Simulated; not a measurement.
The input, for the program:

```yaml
crystal:
  periodic: [false, false, false]
  atoms:
    - {symbol: C, position_ang: [0.000000, 0.000000, 0.000000]}
    - {symbol: H, position_ang: [1.079931, 0.014026, -0.000321]}
    - {symbol: H, position_ang: [-0.552113, 0.928231, -0.002734]}
    - {symbol: H, position_ang: [-0.527818, -0.942256, 0.003055]}
basis:
  gaussian: {orbitals: def2-mTZVP}
magnetization: {spin_polarized: false, initial_magnetization: 1}
correlation: {method: ccsd, electrons: all, diis_vectors: 1}
```

```sh
$ dft run in.yaml --threads 1 --pin off --events-out ev --progress --plain --max-ram 2393MiB
```

Question: Roughly how long does this take on 1 thread of Arm Neoverse N1, shared host, and how much host memory?

Answer: 0.45 s wall and 0.07 GiB.

```
284 factors; integrals over basis functions are off by at most 1.3e-3 eV
mean field evaluation 1: about -1076.0552 eV, gradient 1.5e1 eV
mean field evaluation 2: about -1076.0557 eV, gradient 1.5e1 eV
mean field evaluation 4: about -1076.6408 eV, gradient 1.3e0 eV
mean field evaluation 8: about -1076.6462 eV, gradient 1.3e-4 eV
mean field evaluation 16: about -1076.6462 eV, gradient 2.5e-6 eV
mean field -1076.64622658 eV, -39.5660190498 hartree, gradient 2.5e-6 eV, S^2 0.750000; 0 other end points of the search recorded, 0 dependent functions left out
reference -1076.64622658 eV, -39.5660190498 hartree; 5, 4 occupied and 23, 24 virtual orbitals, 284 factors
second order -3.63222525 eV of doubles, -0.06623162 eV of singles
cycle   1  -4.10833659 eV  change   -4.1e-1 eV  update   4.2e-2
cycle   2  -4.25330543 eV  change   -1.4e-1 eV  update   1.4e-2
cycle   3  -4.26822183 eV  change   -1.5e-2 eV  update   4.5e-3
cycle   4  -4.27054370 eV  change   -2.3e-3 eV  update   1.9e-3
cycle   5  -4.26956620 eV  change    9.8e-4 eV  update   7.6e-4
cycle   6  -4.26898732 eV  change    5.8e-4 eV  update   2.7e-4
cycle   7  -4.26870944 eV  change    2.8e-4 eV  update   1.1e-4
cycle   8  -4.26862303 eV  change    8.6e-5 eV  update   5.1e-5
cycle   9  -4.26859071 eV  change    3.2e-5 eV  update   2.6e-5
cycle  10  -4.26858059 eV  change    1.0e-5 eV  update   1.4e-5
cycle  11  -4.26857689 eV  change    3.7e-6 eV  update   7.1e-6
Total energy: -1080.91480347 eV, -39.7228863572 hartree
```
